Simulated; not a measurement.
Input file:

```yaml
crystal:
  periodic: [false, false, false]
  atoms:
    - {symbol: B, position_ang: [0.000000, -0.003039, 1.482770]}
    - {symbol: Al, position_ang: [0.000000, -0.003039, -0.757681]}
    - {symbol: H, position_ang: [0.000000, 1.121957, 2.229016]}
    - {symbol: H, position_ang: [0.000000, -1.008019, 2.149406]}
basis:
  gaussian: {orbitals: cc-pVDZ}
correlation: {active_space: {ras: {orbitals: [4, 0, 32], electrons: 8, max_holes: 2, max_particles: 2}, fixed_orbitals: true}}
output: {forces: true}
```

```sh
$ dft run in.yaml --threads 1 --pin off --events-out ev --progress --plain --max-ram 2393MiB
```

(1) Roughly how long does this take on 1 thread of Arm Neoverse V1, shared host, and how much host memory?

```
400 factors; integrals over basis functions are off by at most 1.1e-3 eV
mean field evaluation 1: about -7283.0551 eV, gradient 1.0e1 eV
mean field evaluation 2: about -7283.0553 eV, gradient 1.0e1 eV
mean field evaluation 4: about -7283.7913 eV, gradient 7.7e-1 eV
mean field evaluation 8: about -7283.7964 eV, gradient 3.1e-4 eV
mean field evaluation 16: about -7280.1806 eV, gradient 1.5e-2 eV
mean field evaluation 32: about -7280.1787 eV, gradient 2.7e-2 eV
mean field -7283.79638027 eV, -267.6745798404 hartree, gradient 1.0e-6 eV, S^2 0.000000; 4 other end points of the search recorded, 0 dependent functions left out
reference -7283.79638027 eV, -267.6745798404 hartree; 10, 10 occupied and 32, 32 virtual orbitals, 400 factors
state -7287.92070362 eV, -267.8261459278 hartree
the calculation of the forces begins
Total energy: -7287.92070362 eV, -267.8261459278 hartree
Atom 0 at     0.000000    -0.003039     1.482770 Å, force     0.000000     1.949303     1.097292 eV/Å
Atom 1 at     0.000000    -0.003039    -0.757681 Å, force    -0.000000     0.038605    -0.132129 eV/Å
Atom 2 at     0.000000     1.121957     2.229016 Å, force    -0.000000    -1.825818    -1.186410 eV/Å
Atom 3 at     0.000000    -1.008019     2.149406 Å, force     0.000000    -0.162090     0.221248 eV/Å
Dipole moment:     0.000000    -0.038170     0.020350 e Å
```

Natural occupations: 1.9683 1.9607 1.9490 1.9151 0.0353 0.0337 0.0227 0.0216 0.0201 0.0159 0.0090 0.0086 0.0067 0.0056 0.0051 0.0048 0.0033 0.0032 0.0021 0.0018 0.0015 0.0012 0.0008 0.0006.

Forces (eV/Å):
```
B    0.000  1.949  1.097
Al   0.000  0.039 -0.132
H    0.000 -1.826 -1.186
H    0.000 -0.162  0.221
```

## Answers

(1) 1.1 s wall and 0.12 GiB.
